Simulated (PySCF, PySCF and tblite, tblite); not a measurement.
# i-BuOMe (C₅H₁₂O): conformers and averaged spectra, part 3 of 4

PySCF and tblite. Atoms count from 0. The steps go on from the part before.

## (15) Couplings, conformer 3: B3LYP/pcSseg-1+pcJ-1

The job: settings as JSON, then the geometry in Å.

```
{"job": {"xc": "B3LYP", "basis": {"default": "pcSseg-1", "H": "pcJ-1"}, "nuclei": ["H", "F", "P", "Si", "B"], "kind": "j"}, "charge": 0, "multiplicity": 1}
C      2.566444    -0.156769    -0.292173
O      1.342075     0.206169     0.256449
C      0.342386     0.421366    -0.697295
C     -0.953223     0.808714    -0.000319
C     -0.794067     2.117297     0.766109
C     -1.448667    -0.316274     0.901933
H      2.971194     0.627443    -0.963191
H      2.498149    -1.096329    -0.877130
H      3.278207    -0.310476     0.531327
H      0.186443    -0.495949    -1.304924
H      0.648765     1.224137    -1.402106
H     -1.694150     0.963122    -0.805873
H     -1.737783     2.412905     1.249262
H     -0.026253     2.012231     1.547287
H     -0.484386     2.937249     0.099513
H     -1.614212    -1.244546     0.332364
H     -2.397461    -0.046086     1.390265
H     -0.707310    -0.531774     1.686046
```

The log of the run:

```text
coarse grid: 13960 points
cycle   1  E = -272.8086085385  dE =  3.812e-01  |g| = 6.738e-01  |ddm| = 2.991e+00
cycle   2  E = -272.6808789999  dE =  1.277e-01  |g| = 1.051e+00  |ddm| = 1.656e+00
cycle   3  E = -272.9028274258  dE = -2.219e-01  |g| = 1.063e-01  |ddm| = 1.167e+00
cycle   4  E = -272.9046237345  dE = -1.796e-03  |g| = 4.380e-02  |ddm| = 9.960e-02
cycle   5  E = -272.9050535069  dE = -4.298e-04  |g| = 7.145e-03  |ddm| = 3.615e-02
cycle   6  E = -272.9050636587  dE = -1.015e-05  |g| = 2.350e-03  |ddm| = 7.267e-03
cycle   7  E = -272.9050648814  dE = -1.223e-06  |g| = 3.478e-04  |ddm| = 1.853e-03
final grid: 131712 points
cycle   8  E = -272.9650562974  dE = -4.648e-05  |g| = 7.153e-03  |ddm| = 2.238e-02
cycle   9  E = -272.9650488780  dE =  7.419e-06  |g| = 9.212e-03  |ddm| = 1.142e-02
cycle  10  E = -272.9650682487  dE = -1.937e-05  |g| = 7.839e-04  |ddm| = 6.495e-03
cycle  11  E = -272.9650683526  dE = -1.040e-07  |g| = 2.508e-04  |ddm| = 8.789e-04
cycle  12  E = -272.9650683643  dE = -1.160e-08  |g| = 5.842e-05  |ddm| = 2.514e-04
cycle  13  E = -272.9650683649  dE = -6.861e-10  |g| = 1.683e-05  |ddm| = 5.560e-05
converged SCF energy = -272.9650683649

Indirect spin-spin couplings (Hz)
  i      j    bonds     total        FC       PSO       DSO        SD
  6 H    7 H    2     -9.396    -9.207     2.068    -2.257         -
  6 H    8 H    2    -12.258   -12.010     2.199    -2.447         -
  6 H    9 H    4      0.710     0.863     0.523    -0.675         -
  6 H   10 H    4      0.452     0.257    -1.306     1.501         -
  6 H   11 H    5     -0.271    -0.116     0.801    -0.956         -
  6 H   12 H    6     -0.157     0.002     0.822    -0.981         -
  6 H   15 H    6     -0.170    -0.007     0.812    -0.975         -
  7 H    8 H    2    -12.261   -12.012     2.198    -2.447         -
  7 H    9 H    4      0.446     0.244    -1.332     1.535         -
  7 H   10 H    4      0.714     0.862     0.503    -0.652         -
  7 H   11 H    5     -0.270    -0.116     0.797    -0.951         -
  7 H   14 H    6     -0.170    -0.007     0.808    -0.971         -
  7 H   16 H    6     -0.157     0.002     0.822    -0.981         -
  8 H    9 H    4     -0.791    -0.460     1.483    -1.814         -
  8 H   10 H    4     -0.810    -0.478     1.493    -1.826         -
  9 H   10 H    2     -9.462    -9.436     1.511    -1.537         -
  9 H   11 H    3      2.575     2.555    -0.096     0.117         -
  9 H   12 H    4      1.743     1.977     1.499    -1.733         -
  9 H   13 H    4     -0.863    -0.571     1.433    -1.725         -
  9 H   16 H    4     -0.183     0.020     1.210    -1.413         -
  9 H   17 H    4     -0.404    -0.274     0.348    -0.479         -
 10 H   11 H    3      2.586     2.565    -0.097     0.118         -
 10 H   12 H    4     -0.186     0.017     1.208    -1.411         -
 10 H   13 H    4     -0.406    -0.275     0.358    -0.489         -
 10 H   16 H    4      1.751     1.985     1.499    -1.733         -
 10 H   17 H    4     -0.863    -0.571     1.434    -1.725         -
 11 H   12 H    3      3.985     4.082     0.295    -0.392         -
 11 H   13 H    3     15.032    15.424     2.299    -2.690         -
 11 H   14 H    3      3.816     3.879     0.169    -0.232         -
 11 H   15 H    3      3.864     3.926     0.164    -0.226         -
 11 H   16 H    3      3.927     4.026     0.300    -0.399         -
 11 H   17 H    3     15.018    15.410     2.298    -2.690         -
 12 H   13 H    2    -13.620   -13.530     2.226    -2.317         -
 12 H   14 H    2    -13.787   -13.678     2.298    -2.406         -
 12 H   17 H    4     -0.379    -0.251     0.401    -0.528         -
 13 H   14 H    2    -14.186   -14.111     2.135    -2.210         -
 13 H   15 H    4     -0.528    -0.284     1.314    -1.557         -
 13 H   16 H    4     -0.376    -0.251     0.389    -0.515         -
 14 H   15 H    4      3.344     3.580     1.529    -1.765         -
 14 H   17 H    4     -0.534    -0.290     1.312    -1.556         -
 15 H   16 H    2    -13.797   -13.688     2.295    -2.403         -
 15 H   17 H    2    -14.180   -14.105     2.133    -2.208         -
 16 H   17 H    2    -13.607   -13.517     2.226    -2.317         -
```

Run time: 26 s. Hardware: 1 thread of Arm Neoverse V2, shared host; peak memory 0.97 GiB.

This run: HOMO -7.09 eV, LUMO 1.05 eV; dipole 1.15 D.

## (16) Boltzmann average: properties at wB97X-D/pcSseg-1 in chloroform

The job: settings as JSON, then the geometry in Å.

```
{"job": {"study": "conf", "smiles": "COCC(C)C", "search": {"seed": 5925, "n_embed": 90, "ff_keep": 18, "window": 3.0, "nmax": 8, "temps": [200, 250, 298.15, 350, 400], "t_ref": 298.15, "order": 0.002, "geom": true}, "level": {"nmr": {"xc": "wB97X-D", "basis": "pcSseg-1", "solvent": "chloroform"}, "sp": {"xc": "B3LYP", "basis": "def2-TZVP", "solvent": "chloroform"}, "j": {"xc": "B3LYP", "basis": {"default": "pcSseg-1", "H": "pcJ-1"}, "nuclei": ["H", "F", "P", "Si", "B"], "top": 4}}, "kind": "conf"}, "charge": 0, "multiplicity": 1}
C      2.813681    -0.136528    -0.156294
O      1.498236    -0.461744    -0.468601
C      0.560044     0.103131     0.397934
C     -0.836201    -0.358166     0.015105
C     -1.880708     0.341005     0.874979
C     -0.954369    -1.874560     0.094561
H      2.993053     0.957407    -0.188225
H      3.468593    -0.617087    -0.897276
H      3.102991    -0.494476     0.853155
H      0.616590     1.212085     0.360978
H      0.774842    -0.189933     1.449883
H     -0.986181    -0.055186    -1.037120
H     -2.898109     0.041573     0.581205
H     -1.755730     0.081068     1.939767
H     -1.816100     1.437096     0.787839
H     -0.176348    -2.355930    -0.513856
H     -1.938465    -2.217283    -0.261111
H     -0.835287    -2.222139     1.135551
```

The log of the run:

```text
conformer  sym    E(xTB)   E(DFT)   G(298.15 K)  weight  dipole/D
    1     C1      0.125    0.000    0.000   0.6912    1.228
    2     C1      0.000    0.678    0.885   0.1552    1.549
    3     Cs      0.432    0.375    0.891   0.1535    1.355

mean shielding (ppm) by class
class atoms           200 K      250 K   298.15 K      350 K      400 K
  0 C  0            125.502    125.599    125.676    125.742    125.794
  1 O  1             319.67    320.186    320.568    320.887     321.13
  2 C  2            104.627    104.694    104.742    104.782    104.811
  3 C  3             154.66    154.864    155.026    155.166    155.276
  4 C  4,5           164.46    164.487     164.51    164.529    164.545
  5 H  6,7,8         28.012     28.016      28.02     28.023     28.025
  6 H  9,10          28.457     28.446     28.437      28.43     28.424
  7 H  11            29.876     29.867      29.86     29.853     29.848
  8 H  12,13,14      30.485     30.485     30.486     30.486     30.487
```

It took 2.8 min on 1 thread of Arm Neoverse V2, shared host. This counts the runs that the step sums up.

The search (ETKDG and KDG, MMFF94s, GFN2-xTB) embedded 90 structures, kept 3 distinct ones after the force field and 3 after xTB; 3 were carried on (window 3.0 kcal/mol at the search's own energies). Energies: B3LYP/def2-TZVP in chloroform with D3(BJ).

Conformer by conformer (298 K):

| no. | group | mirror pair | ΔE xTB | ΔE DFT | ΔG | weight (%) | μ (D) | C0–O1–C2–C3 (°) | O1–C2–C3–C4 (°) | A, B, C (GHz) |
| --- | --- | --- | --- | --- | --- | --- | --- | --- | --- | --- |
| 1 | C1 | yes | 0.12 | 0.00 | 0.00 | 69.1 | 1.23 | -178 | -175 | 7.06, 1.91, 1.62 |
| 2 | C1 | yes | 0.00 | 0.68 | 0.89 | 15.5 | 1.55 | -74 | -54 | 6.02, 2.11, 1.86 |
| 3 | Cs | no | 0.43 | 0.38 | 0.89 | 15.4 | 1.35 | 180 | 62 | 5.99, 2.11, 1.87 |

Energies in kcal/mol. ΔG holds xTB vibrations and rotation, symmetry numbers and mirror pairs.

Weights (%) by temperature:

| no. | 200 K | 250 K | 298 K | 350 K | 400 K |
| --- | --- | --- | --- | --- | --- |
| 1 | 78.5 | 73.1 | 69.1 | 65.8 | 63.3 |
| 2 | 9.2 | 12.7 | 15.5 | 17.9 | 19.8 |
| 3 | 12.3 | 14.2 | 15.4 | 16.2 | 16.8 |

Other ways of weighting, at the same temperature:

| scheme | 1 | 2 | 3 | mean μ (D) |
| --- | --- | --- | --- | --- |
| DFT free energy | 69 | 16 | 15 | 1.30 |
| DFT energy, symmetry counted | 63 | 20 | 17 | 1.31 |
| DFT energy alone | 54 | 17 | 29 | 1.32 |
| xTB energy, symmetry counted | 40 | 49 | 12 | 1.40 |
| xTB free energy | 47 | 41 | 12 | 1.38 |
| lowest conformer only | 100 | 0 | 0 | 1.23 |
| equal weights | 33 | 33 | 33 | 1.38 |
| conformers found from three starts alone | 100 | 0 | 0 | 1.23 |

Shifts against references run at the same level (¹⁷O H2O 339.6, ¹H TMS 31.36, ¹³C TMS 185.3 ppm of shielding), by class of atoms, at 298 K:

| atoms | environment | no. 1 | no. 2 | no. 3 | average |
| --- | --- | --- | --- | --- | --- |
| C2 | sp3 CH2 bonded to O | 80.9 | 79.9 | 79.3 | 80.5 |
| C0 | methyl carbon bonded to O | 60.0 | 57.3 | 60.0 | 59.6 |
| C3 | sp3 CH | 31.1 | 25.4 | 31.2 | 30.2 |
| C4, C5 | methyl carbon | 20.9 | 20.0 | 21.1 | 20.8 |
| H6, H7, H8 | hydrogen on a methyl carbon bonded to O | 3.36 | 3.25 | 3.33 | 3.34 |
| H9, H10 | hydrogen on an sp3 CH2 bonded to O | 2.86 | 3.07 | 3.09 | 2.92 |
| H11 | hydrogen on an sp3 CH | 1.47 | 1.78 | 1.36 | 1.50 |
| H12, H13, H14 and 3 more | hydrogen on a methyl carbon | 0.87 | 0.81 | 0.96 | 0.88 |
| O1 | ether oxygen | 21.9 | 11.7 | 13.6 | 19.1 |

Couplings (Hz, B3LYP/pcSseg-1+pcJ-1; one pair named for each class), from conformers that hold 100 % of the weight:

| pair | bonds | no. 1 | no. 2 | no. 3 | average |
| --- | --- | --- | --- | --- | --- |
| H12–H13 | 2 | -14.0 | -14.0 | -13.9 | -13.9 |
| H6–H7 | 2 | -11.3 | -11.4 | -11.3 | -11.3 |
| H9–H10 | 2 | -9.5 | -13.4 | -9.5 | -10.1 |
| H11–H12 | 3 | 7.4 | 7.3 | 7.6 | 7.4 |
| H9–H11 | 3 | 7.8 | 8.5 | 2.6 | 7.1 |

Effective distances for nuclear Overhauser effects, ⟨r⁻⁶⟩^(−1/6) over all pairs of two classes (Å): H11···H12 2.61; H9···H11 2.62; H6···H9 2.80; H9···H12 3.03; H6···H11 3.51.

## (17) Shieldings, conformer 1: PBE0/pcSseg-1

The job: settings as JSON, then the geometry in Å.

```
{"job": {"xc": "PBE0", "basis": "pcSseg-1", "grid": 1, "kind": "nmr", "pop": false}, "charge": 0, "multiplicity": 1}
C      2.813681    -0.136528    -0.156294
O      1.498236    -0.461744    -0.468601
C      0.560044     0.103131     0.397934
C     -0.836201    -0.358166     0.015105
C     -1.880708     0.341005     0.874979
C     -0.954369    -1.874560     0.094561
H      2.993053     0.957407    -0.188225
H      3.468593    -0.617087    -0.897276
H      3.102991    -0.494476     0.853155
H      0.616590     1.212085     0.360978
H      0.774842    -0.189933     1.449883
H     -0.986181    -0.055186    -1.037120
H     -2.898109     0.041573     0.581205
H     -1.755730     0.081068     1.939767
H     -1.816100     1.437096     0.787839
H     -0.176348    -2.355930    -0.513856
H     -1.938465    -2.217283    -0.261111
H     -0.835287    -2.222139     1.135551
```

The log of the run:

```text
final grid: 60744 points
cycle   1  E = -272.5373409545  dE =  4.408e-01  |g| = 5.839e-01  |ddm| = 3.403e+00
cycle   2  E = -272.4777203700  dE =  5.962e-02  |g| = 8.184e-01  |ddm| = 1.275e+00
cycle   3  E = -272.6081608583  dE = -1.304e-01  |g| = 7.984e-02  |ddm| = 8.188e-01
cycle   4  E = -272.6091678999  dE = -1.007e-03  |g| = 3.267e-02  |ddm| = 7.202e-02
cycle   5  E = -272.6094126533  dE = -2.448e-04  |g| = 4.849e-03  |ddm| = 2.902e-02
cycle   6  E = -272.6094172781  dE = -4.625e-06  |g| = 1.678e-03  |ddm| = 5.168e-03
cycle   7  E = -272.6094179199  dE = -6.418e-07  |g| = 2.415e-04  |ddm| = 1.416e-03
cycle   8  E = -272.6094179327  dE = -1.280e-08  |g| = 5.729e-05  |ddm| = 2.715e-04
cycle   9  E = -272.6094179335  dE = -7.473e-10  |g| = 2.058e-05  |ddm| = 7.354e-05
converged SCF energy = -272.6094179335

GIAO shielding tensors (ppm)
atom      isotropic    diamagn.    paramagn.     s11        s22        s33       span
  0 C      125.019     242.316    -117.297     94.223     97.947    182.887     88.663
  1 O      309.428     398.140     -88.711    285.135    305.262    337.888     52.753
  2 C      103.178     248.239    -145.061     71.523     88.951    149.061     77.539
  3 C      153.483     245.341     -91.858    145.913    154.063    160.472     14.559
  4 C      164.150     247.311     -83.161    148.574    155.839    188.038     39.464
  5 C      163.431     247.277     -83.846    147.540    157.933    184.821     37.281
  6 H       28.152      28.539      -0.387     24.441     25.584     34.431      9.990
  7 H       27.546      27.644      -0.098     23.516     24.983     34.139     10.623
  8 H       28.192      28.316      -0.123     24.348     25.934     34.295      9.947
  9 H       28.174      33.037      -4.863     24.236     29.170     31.116      6.880
 10 H       28.820      33.092      -4.272     25.697     29.235     31.528      5.831
 11 H       29.681      32.626      -2.946     26.592     27.755     34.695      8.103
 12 H       30.252      29.275       0.977     26.057     27.846     36.853     10.797
 13 H       30.797      30.141       0.656     27.328     28.772     36.291      8.963
 14 H       30.370      30.161       0.209     25.894     27.960     37.257     11.363
 15 H       29.579      30.339      -0.760     24.137     29.310     35.289     11.152
 16 H       30.428      29.460       0.968     26.293     27.894     37.098     10.805
 17 H       30.979      30.254       0.725     28.032     28.423     36.481      8.450
```

Wall time 9 s (1 thread of Arm Neoverse V2, shared host); peak memory 0.88 GiB.

Key values: HOMO -7.33 eV, LUMO 1.51 eV; dipole 1.09 D.

## (18) Single-point energy, conformer 1: TPSS/def2-SVP

Changed since step 17:

```diff
@@ -1,2 +1,2 @@
-{"job": {"xc": "PBE0", "basis": "pcSseg-1", "grid": 1, "kind": "nmr", "pop": false}, "charge": 0, "multiplicity": 1}
+{"job": {"xc": "TPSS", "basis": "def2-SVP", "kind": "sp"}, "charge": 0, "multiplicity": 1}
 C      2.813681    -0.136528    -0.156294
```

The log of the run:

```text
coarse grid: 60744 points
cycle   1  E = -272.7089882747  dE =  2.124e-01  |g| = 6.795e-01  |ddm| = 4.023e+00
cycle   2  E = -272.4944847330  dE =  2.145e-01  |g| = 1.208e+00  |ddm| = 2.532e+00
cycle   3  E = -272.8116980453  dE = -3.172e-01  |g| = 1.503e-01  |ddm| = 1.870e+00
cycle   4  E = -272.8159781287  dE = -4.280e-03  |g| = 5.566e-02  |ddm| = 1.971e-01
cycle   5  E = -272.8167105508  dE = -7.324e-04  |g| = 1.010e-02  |ddm| = 6.557e-02
cycle   6  E = -272.8167321731  dE = -2.162e-05  |g| = 4.088e-03  |ddm| = 1.537e-02
cycle   7  E = -272.8167362469  dE = -4.074e-06  |g| = 3.964e-04  |ddm| = 4.110e-03
final grid: 131712 points
cycle   8  E = -272.8168258884  dE = -5.469e-08  |g| = 4.750e-04  |ddm| = 2.461e-03
cycle   9  E = -272.8168258337  dE =  5.471e-08  |g| = 6.842e-04  |ddm| = 1.239e-03
cycle  10  E = -272.8168259428  dE = -1.091e-07  |g| = 8.082e-05  |ddm| = 7.090e-04
cycle  11  E = -272.8168259441  dE = -1.326e-09  |g| = 1.955e-05  |ddm| = 1.115e-04
cycle  12  E = -272.8168259442  dE = -7.992e-11  |g| = 2.943e-06  |ddm| = 2.366e-05
converged SCF energy = -272.8168259442
```

It took 15 s on 1 thread of Arm Neoverse V2, shared host; peak memory 0.65 GiB.

Key values: HOMO -5.75 eV, LUMO 1.26 eV; dipole 0.95 D.

## (19) Shieldings, conformer 2: PBE0/pcSseg-1

The job: settings as JSON, then the geometry in Å.

```
{"job": {"xc": "PBE0", "basis": "pcSseg-1", "grid": 1, "kind": "nmr", "pop": false}, "charge": 0, "multiplicity": 1}
C      2.274267    -0.930300    -0.188897
O      1.466254    -0.142528    -1.006053
C      0.616006     0.732908    -0.320395
C     -0.579879     0.063160     0.356812
C     -1.375382    -0.766023    -0.641985
C     -1.440598     1.115296     1.043965
H      1.703605    -1.677729     0.395651
H      2.859232    -0.316590     0.525961
H      2.978015    -1.472194    -0.836888
H      0.245633     1.449922    -1.073598
H      1.189080     1.315584     0.432010
H     -0.192151    -0.615837     1.138773
H     -1.826888    -0.118677    -1.413014
H     -0.727139    -1.489331    -1.157806
H     -2.190356    -1.317060    -0.147458
H     -2.290678     0.653631     1.569024
H     -1.852941     1.827488     0.309250
H     -0.864842     1.694600     1.783500
```

The log of the run:

```text
final grid: 60744 points
cycle   1  E = -272.5365249469  dE =  4.311e-01  |g| = 5.804e-01  |ddm| = 3.412e+00
cycle   2  E = -272.4833632193  dE =  5.316e-02  |g| = 7.975e-01  |ddm| = 1.252e+00
cycle   3  E = -272.6063422276  dE = -1.230e-01  |g| = 8.032e-02  |ddm| = 8.072e-01
cycle   4  E = -272.6073427303  dE = -1.001e-03  |g| = 3.375e-02  |ddm| = 7.616e-02
cycle   5  E = -272.6076038377  dE = -2.611e-04  |g| = 5.131e-03  |ddm| = 3.168e-02
cycle   6  E = -272.6076089757  dE = -5.138e-06  |g| = 1.769e-03  |ddm| = 5.479e-03
cycle   7  E = -272.6076096946  dE = -7.190e-07  |g| = 1.903e-04  |ddm| = 1.445e-03
cycle   8  E = -272.6076097029  dE = -8.244e-09  |g| = 5.061e-05  |ddm| = 2.146e-04
cycle   9  E = -272.6076097034  dE = -5.497e-10  |g| = 2.089e-05  |ddm| = 6.142e-05
converged SCF energy = -272.6076097034

GIAO shielding tensors (ppm)
atom      isotropic    diamagn.    paramagn.     s11        s22        s33       span
  0 C      127.896     244.864    -116.969     91.751    110.307    181.630     89.879
  1 O      319.301     395.068     -75.768    290.893    316.624    350.386     59.493
  2 C      104.264     246.225    -141.962     73.680     91.156    147.956     74.275
  3 C      159.430     248.419     -88.989    148.296    159.114    170.881     22.585
  4 C      164.913     247.689     -82.776    149.343    160.474    184.924     35.581
  5 C      164.508     246.924     -82.415    149.878    155.638    188.009     38.132
  6 H       27.919      30.700      -2.781     23.392     26.709     33.656     10.265
  7 H       28.594      29.052      -0.459     25.062     25.968     34.751      9.689
  8 H       27.701      27.966      -0.265     23.819     25.047     34.237     10.418
  9 H       28.151      31.415      -3.264     23.558     28.952     31.943      8.385
 10 H       28.313      32.107      -3.794     23.475     29.789     31.675      8.200
 11 H       29.487      33.576      -4.089     25.778     28.646     34.037      8.259
 12 H       30.968      30.639       0.329     27.726     28.278     36.900      9.174
 13 H       29.702      30.764      -1.062     24.316     29.363     35.427     11.111
 14 H       30.451      30.096       0.355     26.400     27.801     37.152     10.752
 15 H       30.233      29.310       0.923     26.043     27.772     36.885     10.842
 16 H       30.874      30.029       0.845     27.343     28.701     36.577      9.235
 17 H       30.526      29.909       0.617     25.875     28.149     37.554     11.679
```

Run time: 9 s. Hardware: 1 thread of Arm Neoverse V2, shared host; peak memory 0.88 GiB.

Key values: HOMO -7.25 eV, LUMO 1.38 eV; dipole 1.33 D.

## (20) Single-point energy, conformer 2: TPSS/def2-SVP

Changed since step 19:

```diff
@@ -1,2 +1,2 @@
-{"job": {"xc": "PBE0", "basis": "pcSseg-1", "grid": 1, "kind": "nmr", "pop": false}, "charge": 0, "multiplicity": 1}
+{"job": {"xc": "TPSS", "basis": "def2-SVP", "kind": "sp"}, "charge": 0, "multiplicity": 1}
 C      2.274267    -0.930300    -0.188897
```

The log of the run:

```text
coarse grid: 60744 points
cycle   1  E = -272.7081207055  dE =  2.036e-01  |g| = 6.769e-01  |ddm| = 4.028e+00
cycle   2  E = -272.5125461354  dE =  1.956e-01  |g| = 1.172e+00  |ddm| = 2.506e+00
cycle   3  E = -272.8098653257  dE = -2.973e-01  |g| = 1.487e-01  |ddm| = 1.864e+00
cycle   4  E = -272.8139844876  dE = -4.119e-03  |g| = 5.680e-02  |ddm| = 2.113e-01
cycle   5  E = -272.8147420535  dE = -7.576e-04  |g| = 1.099e-02  |ddm| = 6.934e-02
cycle   6  E = -272.8147674617  dE = -2.541e-05  |g| = 4.271e-03  |ddm| = 1.650e-02
cycle   7  E = -272.8147718981  dE = -4.436e-06  |g| = 3.756e-04  |ddm| = 4.327e-03
final grid: 131712 points
cycle   8  E = -272.8149199279  dE = -1.924e-07  |g| = 5.252e-04  |ddm| = 3.965e-03
cycle   9  E = -272.8149198540  dE =  7.391e-08  |g| = 7.777e-04  |ddm| = 1.315e-03
cycle  10  E = -272.8149199943  dE = -1.403e-07  |g| = 8.164e-05  |ddm| = 7.975e-04
cycle  11  E = -272.8149199956  dE = -1.303e-09  |g| = 2.437e-05  |ddm| = 1.204e-04
cycle  12  E = -272.8149199958  dE = -1.196e-10  |g| = 3.952e-06  |ddm| = 2.980e-05
converged SCF energy = -272.8149199958
```

Run time: 15 s. Hardware: 1 thread of Arm Neoverse V2, shared host; peak memory 0.67 GiB.

Key values: HOMO -5.68 eV, LUMO 1.13 eV; dipole 1.18 D.

(Part 3 of 4 ends here.)
